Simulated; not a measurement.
Saddle point of C3H9N, singlet (C₃H₉N (CC(C)N) → C₃H₆ (C=CC) + NH₃; bonds formed: N1–H8; bonds broken: N1–C2, C5–H8), PBE0-D4/def2-TZVP structure:

```csv
atom,x (Å),y (Å),z (Å)
N1,-1.3017,0.4145,0.3573
C2,0.0277,0.0814,-0.4372
H3,-0.2743,0.1109,-1.4918
C4,0.4478,-1.3165,-0.0411
C5,0.9003,1.1680,0.0645
H6,1.8762,0.8286,0.4106
H7,0.9937,2.0230,-0.6054
H8,-0.6451,1.0818,0.9672
H9,-1.9478,0.9739,-0.1948
H10,-1.8039,-0.3621,0.7929
H11,0.7252,-1.3375,1.0166
H12,-0.3273,-2.0675,-0.2200
H13,1.3289,-1.5983,-0.6187
```

Energies are electronic, without zero-point energy. Barriers and step energies count from the start structure reached by relaxing down the imaginary mode; all methods use the PBE0-D4 structures, on which another method's saddle can fall below an end. Program: an electronic-structure code. Basis: def2-TZVPP, with def2-QZVPP for the basis limit. Cores are frozen in the correlated methods. B3LYP uses VWN-RPA correlation. Extrapolation: Hartree–Fock as exp(−7.88 √X), correlation as X^−2.97.

| method | barrier (eV) | step energy (eV) |
| --- | --- | --- |
| SPW92 | 2.724 | 1.011 |
| PBE-D4 | 2.857 | 0.669 |
| BLYP-D4 | 2.912 | 0.458 |
| r2SCAN-D4 | 3.044 | 0.706 |
| B97M-V | 3.149 | 0.651 |
| PBE0-D4 | 3.077 | 0.784 |
| B3LYP-D4 | 3.093 | 0.567 |
| r2SCAN0-D4 | ? | 0.789 |
| BHLYP-D4 | 3.334 | 0.677 |
| CAM-B3LYP-D4 | ? | 0.681 |
| wB97X-V | 3.234 | 0.791 |
| wB97M-V | 3.134 | 0.690 |
| B2PLYP | ? | 0.588 |
| PBE-QIDH | 3.211 | 0.841 |
| RPA on PBE | 3.186 | 0.664 |
| HF | 3.678 | 0.537 |
| MP2 | 3.153 | 0.725 |
| CCSD | 3.294 | 0.671 |
| CCSD(T) | 3.188 | 0.659 |

(1) Fill in the withheld barriers. (To be estimated.)

The T1 diagnostic stays at or below 0.013.

## Answers

(1) Computed: r2SCAN0-D4 3.180; CAM-B3LYP-D4 3.187; B2PLYP 3.144 eV. Each is the energy of the saddle less that of the start structure, by the same method.

For comparison, the barrier by CCSD(T) at an estimated basis limit (MP2 extrapolated from triple and quadruple zeta, plus CCSD(T) − MP2 in triple zeta) is 3.176 eV.

For scale, one of the runs: CCSD(T)/def2-TZVPP, 250 basis functions, launched by `dft run in.yaml --threads 4 --pin off --events-out ev --progress --plain --max-ram 9574MiB`. Time: 32 s of wall clock on 4 CPU threads of an AMD EPYC 9R45; the host was shared. Peak host memory: 5.6 GiB.
